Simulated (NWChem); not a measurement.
# Two attempts at SiH3F (SiFH3)

Aim: the energy of SiH3F (SiFH3) at CISD/LANL2DZ (core potential).

Program for the calculation: NWChem 7.3.0.

2 further runs of the same task are left out: 2 set aside as unsound or not needed.

## 1. Starting point

SiH3F has 5 atoms, charge 0, and is taken as a singlet. SMILES: `[H][Si]([H])([H])F`. The coordinates come from a GFN2-xTB relaxation.

Bond lengths: Si1–F2 1.606 Å, Si1–H3 1.454 Å, Si1–H4 1.454 Å, Si1–H5 1.454 Å. Angles: F2–Si1–H3 105.1°, F2–Si1–H4 105.2°, F2–Si1–H5 105.1°, H3–Si1–H4 113.4°, H3–Si1–H5 113.5°, H4–Si1–H5 113.4°.

## 2. Try one

File fh3si.nw:

```
start fh3si
title "FH3Si"
memory 2200 mb

geometry units angstroms noautosym nocenter noautoz
 Si    -0.000700     0.001210    -0.093590
 F      0.010860    -0.019140     1.511980
 H      1.400270     0.011030    -0.482220
 H     -0.709280     1.218920    -0.453380
 H     -0.701150    -1.212020    -0.482790
end

basis spherical bse
 * library 4-31G
end

scf
 thresh 1e-06
 maxiter 60
 print low
end

tce
 scf
 cisd
 freeze core 1
 maxiter 100
end

task tce energy
```

On the command line:

```sh
$ nwchem fh3si.nw > fh3si.out
```

Standard output:

```text
Northwest Computational Chemistry Package (NWChem) 7.3.0
             --------------------------------------------------------

           Job information
           ---------------

    nwchem branch   = 7.3.0
    use scalapack   = T
    input           = fh3si.nw
    prefix          = fh3si.
    data base       = ./fh3si.db
    status          = startup
    nproc           =        1

           Memory information
           ------------------

    heap     =     72089596 doubles =      550.0 Mbytes
    stack    =     72089601 doubles =      550.0 Mbytes
    global   =    144179200 doubles =     1100.0 Mbytes (distinct from heap & stack)
    total    =    288358397 doubles =     2200.0 Mbytes
    verify   = yes
    hardfail = no

           Directory information
           ---------------------

  0 permanent = .
  0 scratch   = .

[... 31 lines left out ...]
            Nuclear Dipole moment (a.u.)
[... 43 lines left out ...]
 Summary of "ao basis" -> "" (spherical)
 ------------------------------------------------------------------------------
       Tag                 Description            Shells   Functions and Types
 ---------------- ------------------------------  ------  ---------------------
 *                           4-31G                    on all atoms

  bas_tag_lib: failed to locate basis si_4-31g in file <dir>
 ------------------------------------------------------------------------
 bas_tag_lib: no such basis available                   0
 ------------------------------------------------------------------------
 ------------------------------------------------------------------------
  current input line :
    30: task tce energy
 ------------------------------------------------------------------------
 ------------------------------------------------------------------------
 There is an error in the input file
 ------------------------------------------------------------------------

0:bas_tag_lib: no such basis available:Received an Error in Communication
  Errorcode: -1
```

Wall time 0.54 s (1 thread of Intel Xeon 6975P-C (Granite Rapids), shared host); peak memory 0.072 GiB.

## 3. Reading the log

The job stopped with an error part of the way.

The telling line is `bas_tag_lib: failed to locate basis si_4-31g in file <dir>`. The fault: the program or basis doesn't cover what is asked for. To mend it: basis set LANL2DZ in place of 4-31G.

## 4. Second attempt

File fh3si.nw:

```
start fh3si
memory stack 880 mb heap 220 mb global 1100 mb

geometry units angstrom noautosym nocenter noautoz
 Si    -0.000700     0.001210    -0.093590
 F      0.010860    -0.019140     1.511980
 H      1.400270     0.011030    -0.482220
 H     -0.709280     1.218920    -0.453380
 H     -0.701150    -1.212020    -0.482790
end

basis spherical bse
 * library LANL2DZ
end

ecp bse
 Si library LANL2DZ
end

scf
 thresh 1e-06
 maxiter 60
 print medium
end

tce
 scf
 cisd
 freeze core 1
 maxiter 100
end

task tce energy
```

On the command line:

```sh
$ nwchem fh3si.nw > fh3si.out
```

Standard output:

```text
[...]
  functions       =    23
[...]
  wavefunction    = RHF
[...]
         Total SCF energy =   -104.954989850781
      One-electron energy =   -192.317493753618
      Two-electron energy =     64.601209917022
 Nuclear repulsion energy =     22.761293985815
        Time for solution =      0.2s
[...]
         Wavefunction type : Restricted Hartree-Fock
          No. of electrons :    16
[...]
         Spin multiplicity : singlet
[...]
```

Run time: 0.96 s. Hardware: 1 thread of Intel Xeon 6975P-C (Granite Rapids), shared host; peak memory 0.11 GiB.

## 5. Summary of results

At CISD/LANL2DZ (core potential):

| quantity | value |
| --- | --- |
| total energy | -105.12605 Eh |
| HOMO energy (Hartree–Fock orbitals) | -13.77 eV |
| LUMO energy (Hartree–Fock orbitals) | 3.31 eV |
| HOMO–LUMO gap (Hartree–Fock orbitals) | 17.08 eV |
| correlation energy (1 core orbital frozen) | -171.1 mEh |
